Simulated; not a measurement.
## What a trial cell of Hf2Te relaxes into

Computed with DFT PBE, scalar-relativistic, plane waves, PAW. Cutoff 420 eV, Γ-centred k mesh, Gaussian smearing, no spin polarisation in the final step.

A relaxed cell is given with its space group left out.

```yaml
crystal:
  lattice:
    - [8.01985, 0.00000, 0.00000]
    - [-4.00993, 6.94540, 0.00000]
    - [0.00000, 0.00000, 3.58473]
  atoms:
    - { symbol: Hf, position: [0.27051, 0.00000, 0.00000] }
    - { symbol: Hf, position: [0.72949, 0.72949, 0.00000] }
    - { symbol: Hf, position: [0.00000, 0.27051, 0.00000] }
    - { symbol: Hf, position: [0.59868, 0.00000, 0.50000] }
    - { symbol: Hf, position: [0.40132, 0.40132, 0.50000] }
    - { symbol: Hf, position: [0.00000, 0.59868, 0.50000] }
    - { symbol: Te, position: [0.33333, 0.66667, 0.00000] }
    - { symbol: Te, position: [0.66667, 0.33333, 0.00000] }
    - { symbol: Te, position: [0.00000, 0.00000, 0.50000] }
```

Energies over the elements count from the elements' standard structures at the same level, with no empirical corrections.

Task: What space group does it have?

Result: P-62m (No. 189). Conventional cell: a = 8.020 Å, c = 3.585 Å. Hf on Wyckoff site f (3 atoms of the primitive cell) is coordinated by 4 Te at 2.81–2.96 Å and 2 Hf at 3.18 Å (next Hf at 3.36 Å); around Hf on Wyckoff site g (3 atoms of the primitive cell) lie 4 Te at 3.03 Å, 6 Hf at 3.18–3.36 Å, 1 Te at 3.22 Å and 2 Hf at 3.58 Å; around Te on Wyckoff site c (2 atoms of the primitive cell) lie 9 Hf at 2.96–3.03 Å and 2 Te at 3.58 Å; around Te on Wyckoff site b (1 atom of the primitive cell) lie 6 Hf at 2.81 Å, 3 Hf at 3.22 Å and 2 Te at 3.58 Å.

Task: How far does it lie from the elements in energy?

Result: -0.29 eV/atom.

Task: Is it a metal?

Result: Yes, bands cross the Fermi level on the 6×6×10 mesh.

The final run used a 6×6×10 mesh on its 9-atom cell and 0.10 eV smearing. For metals, differences of a few meV/atom aren't resolved. Spin–orbit coupling is left out. The cell came from a trial start, so Hf2Te may not exist in this structure.

Cost: 6 timed runs behind this (inputs of 2 to 9 atoms) needed 10 s to 4.3 min of wall time each (median 44 s), on one thread (processor not recorded). Of these: PBE single point, 11 s; PBE cell relaxation (3 runs), 71 s to 4.3 min each. Launch command of the longest: `dft run input.yaml --threads 1 --pin off --max-ram 2560MiB --backend cpu --events-out ev --progress --plain --runs-dir out`. Each time covers all that its run computed. The program was a development build.
